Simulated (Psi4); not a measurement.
# P2H4 (diphosphine): CCSD/DZP (Cartesian functions), part 2 of 2

Psi4 1.11. Earlier steps stand in the parts before.

### 3 The distorted shape

The input, h4p2.in:

```
memory 1600 mb

molecule m {
  0 1
  P      0.421031    -1.098187    -0.061591
  P     -0.386864     0.991640     0.069500
  H     -0.524800    -1.505624     0.935232
  H     -0.586032    -1.407849    -1.126152
  H      0.554020     1.498634    -0.941286
  H      0.587048     1.292779     1.107648
}

set globals {
  reference rhf
  scf_type pk
  freeze_core true
}

E, wfn = energy("ccsd/DZP", return_wfn=True)
```

Launch:

```bash
$ psi4 h4p2.in h4p2.out -n 1
```

h4p2.out:

```text
Psi4 1.11 release

   => Loading Basis Set <=

    Name: DZP
    Role: ORBITAL
    Keyword: BASIS

         ---------------------------------------------------------
                                   SCF
                              RHF Reference
                        1 Threads,   1525 MiB Core
         ---------------------------------------------------------

  ==> Geometry <==

    Molecular point group: c1
    Full point group: C1

    Geometry (in Angstrom), charge = 0, multiplicity = 1:

       Center              X                  Y                   Z               Mass
    ------------   -----------------  -----------------  -----------------  -----------------
         P            0.404529446080    -1.046304042272    -0.064928757522    30.973761998420
         P           -0.403365553920     1.043522957728     0.066162242478    30.973761998420
         H           -0.541301553920    -1.453741042272     0.931894242478     1.007825032230
         H           -0.602533553920    -1.355966042272    -1.129489757522     1.007825032230
         H            0.537518446080     1.550516957728    -0.944623757522     1.007825032230
         H            0.570546446080     1.344661957728     1.104310242478     1.007825032230

  Running in c1 symmetry.

  Rotational constants: A =      2.01754  B =      0.19265  C =      0.19209 [cm^-1]
  Rotational constants: A =  60484.43080  B =   5775.57161  C =   5758.62125 [MHz]
  Nuclear repulsion =   87.703405923938604

  Charge       = 0
  Multiplicity = 1
  Electrons    = 34
  Nalpha       = 17
  Nbeta        = 17

  ==> Algorithm <==

  SCF Algorithm Type is PK.
  DIIS enabled.
  MOM disabled.
  Fractional occupation disabled.
  Guess Type is SAD.
  Energy threshold   = 1.00e-08
  Density threshold  = 1.00e-08
  Integral threshold = 1.00e-12

  ==> Primary Basis <==

  Basis Set: DZP
    Blend: DZP
    Number of shells: 34
    Number of basis functions: 68
    Number of Cartesian functions: 68
    Spherical Harmonics?: false
    Max angular momentum: 2

  ==> Integral Setup <==

  Using in-core PK algorithm.
   Calculation information:
      Number of atoms:                   6
      Number of AO shells:              34
      Number of primitives:             62
      Number of atomic orbitals:        68
      Number of basis functions:        68

      Integral cutoff                 1.00e-12
      Number of threads:                 1

  Performing in-core PK
  Using 5506062 doubles for integral storage.
  We computed 157155 shell quartets total.
  Whereas there are 177310 unique shell quartets.

  ==> DiskJK: Disk-Based J/K Matrices <==

    J tasked:                  Yes
    K tasked:                  Yes
    wK tasked:                  No
    Memory [MiB]:             1144
    Schwarz Cutoff:          1E-12

  Minimum eigenvalue in the overlap matrix is 1.2450845269E-03.
  Reciprocal condition number of the overlap matrix is 2.3942743191E-04.
    Using symmetric orthogonalization.

  ==> Pre-Iterations <==

  SCF Guess: Superposition of Atomic Densities via on-the-fly atomic UHF (no occupation information).

   -------------------------
    Irrep   Nso     Nmo
   -------------------------
     A         68      68
   -------------------------
    Total      68      68
   -------------------------

  ==> Iterations <==

                        Total Energy        Delta E     RMS |[F,P]|

   @RHF iter SAD:  -683.08275924117163   -6.83083e+02   0.00000e+00
   @RHF iter   1:  -683.70768437908464   -6.24925e-01   3.39272e-03 ADIIS/DIIS
   @RHF iter   2:  -683.74182728135725   -3.41429e-02   8.96350e-04 ADIIS/DIIS
   @RHF iter   3:  -683.74438002921693   -2.55275e-03   2.63960e-04 ADIIS/DIIS
   @RHF iter   4:  -683.74489938078420   -5.19352e-04   4.87602e-05 DIIS
   @RHF iter   5:  -683.74491596467919   -1.65839e-05   1.10122e-05 DIIS
   @RHF iter   6:  -683.74491697173471   -1.00706e-06   2.49922e-06 DIIS
   @RHF iter   7:  -683.74491702719365   -5.54589e-08   5.86810e-07 DIIS
   @RHF iter   8:  -683.74491703007061   -2.87696e-09   9.48582e-08 DIIS
   @RHF iter   9:  -683.74491703015065   -8.00355e-11   1.23393e-08 DIIS
   @RHF iter  10:  -683.74491703015190   -1.25056e-12   2.39497e-09 DIIS
  Energy and wave function converged.

  ==> Post-Iterations <==

    Orbital Energies [Eh]
    ---------------------

    Doubly Occupied:

       1A    -79.962276     2A    -79.961127     3A     -7.503506
       4A     -7.502391     5A     -5.395243     6A     -5.395008
       7A     -5.394170     8A     -5.393916     9A     -5.393843
      10A     -5.392750    11A     -0.903948    12A     -0.769762
      13A     -0.541549    14A     -0.482491    15A     -0.456954
      16A     -0.443386    17A     -0.350968

    Virtual:

      18A      0.124011    19A      0.149508    20A      0.172992
      21A      0.187812    22A      0.266527    23A      0.521129
      24A      0.581114    25A      0.605048    26A      0.615840
      27A      0.633650    28A      0.664312    29A      0.812616
      30A      0.828490    31A      0.866555    32A      0.904923
      33A      0.916220    34A      0.934260    35A      0.944611
      36A      0.953724    37A      0.996065    38A      1.082821
      39A      1.097864    40A      1.198678    41A      1.248434
      42A      1.396789    43A      1.418239    44A      1.441247
      45A      2.107042    46A      2.114439    47A      2.138590
      48A      2.147284    49A      2.197580    50A      2.247455
      51A      2.274744    52A      2.295380    53A      2.745320
      54A      2.770680    55A      2.824759    56A      2.851434
      57A      4.007654    58A      4.088430    59A      5.078607
      60A      5.332298    61A      5.342700    62A      5.408112
      63A      5.417365    64A      5.432790    65A     12.244938
      66A     12.491308    67A    177.866377    68A    178.172658

    Final Occupation by Irrep:
              A
    DOCC [    17 ]
    NA   [    17 ]
    NB   [    17 ]

  @RHF Final Energy:  -683.74491703015190

   => Energetics <=

    Nuclear Repulsion Energy =             87.7034059239386039
    One-Electron Energy =               -1120.4100703375040666
    Two-Electron Energy =                 348.9617473834136376
    Total Energy =                       -683.7449170301517825

Computation Completed

Properties will be evaluated at   0.000000,   0.000000,   0.000000 [a0]

Properties computed using the SCF density matrix

 Multipole Moments:

 ------------------------------------------------------------------------------------
     Multipole            Electronic (a.u.)      Nuclear  (a.u.)        Total (a.u.)
 ------------------------------------------------------------------------------------

 L = 1.  Multiply by 2.5417464519 to convert [e a0] to [Debye]
 Dipole X            :          0.0436632           -0.0346043            0.0090589
 Dipole Y            :         -0.0885098            0.0826860           -0.0058238
 Dipole Z            :          0.0592705           -0.0366735            0.0225970
 Magnitude           :                                                    0.0250321

 ------------------------------------------------------------------------------------

	total time  =          1 seconds =       0.02 minutes
 MINTS: Wrapper to libmints.

   Calculation information:
      Number of threads:                 1
      Number of atoms:                   6
      Number of AO shells:              34
      Number of SO shells:              34
      Number of primitives:             62
      Number of atomic orbitals:        68
      Number of basis functions:        68

      Number of irreps:                  1
      Integral cutoff                 1.00e-12
      Number of functions per irrep: [  68 ]

 OEINTS: Overlap, kinetic, potential, dipole, and quadrupole integrals
         stored in file 35.

      Computing two-electron integrals...done
      Computed 2376930 non-zero two-electron integrals.
        Stored in file 33.

	Wfn Parameters:
	--------------------
	Wavefunction         = CCSD
	Number of irreps     = 1
	Number of MOs        = 68
	Number of active MOs = 58
	AO-Basis             = NONE
	Semicanonical        = false
	Reference            = RHF
	Print Level          = 1

	IRREP	# MOs	# FZDC	# DOCC	# SOCC	# VIRT	# FZVR
	-----	-----	------	------	------	------	------
	 A	   68	    10	    7	    0	    51	    0
	Transforming integrals...
	IWL integrals will be deleted.
	(OO|OO)...
	Presorting SO-basis two-electron integrals.
	Sorting File: SO Ints (nn|nn) nbuckets = 1
	Constructing frozen core operators
	Starting first half-transformation.
	Sorting half-transformed integrals.
	First half integral transformation complete.
	Starting second half-transformation.
	Two-electron integral transformation complete.
	(OO|OV)...
	Starting second half-transformation.
	Two-electron integral transformation complete.
	(OO|VV)...
	Starting second half-transformation.
	Two-electron integral transformation complete.
	(OV|OO)...
	Starting first half-transformation.
	Sorting half-transformed integrals.
	First half integral transformation complete.
	Starting second half-transformation.
	Two-electron integral transformation complete.
	(OV|OV)...
	Starting second half-transformation.
	Two-electron integral transformation complete.
	(OV|VV)...
	Starting second half-transformation.
	Two-electron integral transformation complete.
	(VV|OO)...
	Starting first half-transformation.
	Sorting half-transformed integrals.
	First half integral transformation complete.
	Starting second half-transformation.
	Two-electron integral transformation complete.
	(VV|OV)...
	Starting second half-transformation.
	Two-electron integral transformation complete.
	(VV|VV)...
	Starting second half-transformation.
	Two-electron integral transformation complete.
	Frozen core energy     =   -738.17053666696586

	Size of irrep 0 of <ab|cd> integrals:      6.765 (MW) /     54.122 (MB)
	Total:                                     6.765 (MW) /     54.122 (MB)

	Size of irrep 0 of <ia|bc> integrals:      0.929 (MW) /      7.428 (MB)
	Total:                                     0.929 (MW) /      7.428 (MB)

	Size of irrep 0 of tijab amplitudes:       0.127 (MW) /      1.020 (MB)
	Total:                                     0.127 (MW) /      1.020 (MB)

	Nuclear Rep. energy          =     87.70340592393860
	SCF energy                   =   -683.74491703015190
	One-electron energy          =    -58.65745784279602
	Two-electron energy          =     25.37967155567327
	Reference energy             =   -683.74491703014996

	total time  =          2 seconds =       0.03 minutes
            **************************
            *                        *
            *        CCENERGY        *
            *                        *
            **************************

    Nuclear Rep. energy (wfn)     =   87.703405923938604
    SCF energy          (wfn)     = -683.744917030151896
    Reference energy    (file100) = -683.744917030149963

    Input parameters:
    -----------------
    Wave function   =     CCSD
    Reference wfn   =     RHF
    Brueckner       =     No
    Memory (Mbytes) =     1600.0
    Maxiter         =     50
    R_Convergence   =     1.0e-07
    E_Convergence   =     1.0e-06
    Restart         =     Yes
    DIIS            =     Yes
    AO Basis        =     NONE
    ABCD            =     NEW
    Cache Level     =     2
    Cache Type      =     LOW
    Print Level     =     1
    Num. of threads =     1
    # Amps to Print =     10
    Print MP2 Amps? =     No
    Analyze T2 Amps =     No
    Print Pair Ener =     No
    Local CC        =     No
    SCS-MP2         =     False
    SCSN-MP2        =     False
    SCS-CCSD        =     False

MP2 correlation energy -0.2375613059102047
                Solving CC Amplitude Equations
                ------------------------------
  Iter             Energy              RMS        T1Diag      D1Diag    New D1Diag    D2Diag
  ----     ---------------------    ---------   ----------  ----------  ----------   --------
     0        -0.237561305910205    0.000e+00    0.000000    0.000000    0.000000    0.128723
     1        -0.267516096630692    6.706e-02    0.007622    0.015626    0.015626    0.149736
     2        -0.280134273988704    2.537e-02    0.010602    0.022194    0.022194    0.164747
     3        -0.280750650170864    6.280e-03    0.011625    0.024820    0.024820    0.167340
     4        -0.280808272591722    2.376e-03    0.012002    0.025879    0.025879    0.168534
     5        -0.280808768746168    7.537e-04    0.012157    0.026364    0.026364    0.168736
     6        -0.280804372603124    2.272e-04    0.012207    0.026517    0.026517    0.168780
     7        -0.280806360637907    6.484e-05    0.012218    0.026562    0.026562    0.168795
     8        -0.280806337370476    1.853e-05    0.012220    0.026573    0.026573    0.168797
     9        -0.280805997869851    5.296e-06    0.012220    0.026574    0.026574    0.168798
    10        -0.280806026882833    1.747e-06    0.012220    0.026575    0.026575    0.168798
    11        -0.280806056725362    5.456e-07    0.012220    0.026575    0.026575    0.168798
    12        -0.280806077775362    1.588e-07    0.012220    0.026575    0.026575    0.168798
    13        -0.280806078195185    5.159e-08    0.012220    0.026575    0.026575    0.168798

    Iterations converged.

    Largest TIA Amplitudes:
              6   3         0.0182204500
              4   0         0.0145558720
              2   2         0.0127569450
              1   4         0.0106692414
              4   4         0.0102246719
              5  23         0.0090087399
              3   1         0.0089187598
              6  11        -0.0088621839
              6   9         0.0076393701
              6  12        -0.0074341527

    Largest TIjAb Amplitudes:
      6   6   0   0        -0.0736291533
      5   5   0   0        -0.0436822169
      4   4   1   1        -0.0376676091
      5   6   0   0         0.0343578131
      6   5   0   0         0.0343578131
      3   3   2   2        -0.0337105836
      6   6   1   1        -0.0312746802
      4   4   2   2        -0.0297732313
      2   2   2   2        -0.0282474522
      2   2   1   1        -0.0272365803

    SCF energy       (wfn)                    = -683.744917030151896
    Reference energy (file100)                = -683.744917030149963

    Opposite-spin MP2 correlation energy      =   -0.195136995440578
    Same-spin MP2 correlation energy          =   -0.042424310469627
    Singles MP2 correlation energy            =   -0.000000000000000
    MP2 correlation energy                    =   -0.237561305910205
      * MP2 total energy                      = -683.982478336060126

    Opposite-spin CCSD correlation energy     =   -0.238715472468534
    Same-spin CCSD correlation energy         =   -0.042090605726651
    Singles CCSD correlation energy           =    0.000000000000000
    CCSD correlation energy                   =   -0.280806078195185
      * CCSD total energy                     = -684.025723108345119

    Psi4 run time: 0:00:07.96
```

Run time: 9.6 s. Hardware: 1 thread of AMD EPYC 7R43 (Zen 3), shared host; peak memory 0.32 GiB.

### 4 What came out

What follows sums up all 2 parts.

Level: CCSD/DZP (Cartesian functions), 10 core orbitals frozen.

| quantity | value |
| --- | --- |
| first shape: total energy | -684.03302 Eh |
| first shape: HOMO energy (Hartree–Fock orbitals) | -9.28 eV |
| first shape: LUMO energy (Hartree–Fock orbitals) | 3.59 eV |
| first shape: HOMO–LUMO gap (Hartree–Fock orbitals) | 12.87 eV |
| first shape: correlation energy (10 core orbitals frozen) | -278.4 mEh |
| first shape: T1 diagnostic | 0.012 |
| distorted shape: total energy | -684.02572 Eh |
| distorted shape: HOMO energy (Hartree–Fock orbitals) | -9.55 eV |
| distorted shape: LUMO energy (Hartree–Fock orbitals) | 3.37 eV |
| distorted shape: HOMO–LUMO gap (Hartree–Fock orbitals) | 12.92 eV |
| distorted shape: correlation energy (10 core orbitals frozen) | -280.8 mEh |
| distorted shape: T1 diagnostic | 0.012 |
| energy change with the atoms displaced | 0.198 eV |

With the atoms displaced the energy rises by 0.20 eV (4.6 kcal/mol). The first shape isn't relaxed at this level, so the change isn't measured from a minimum.
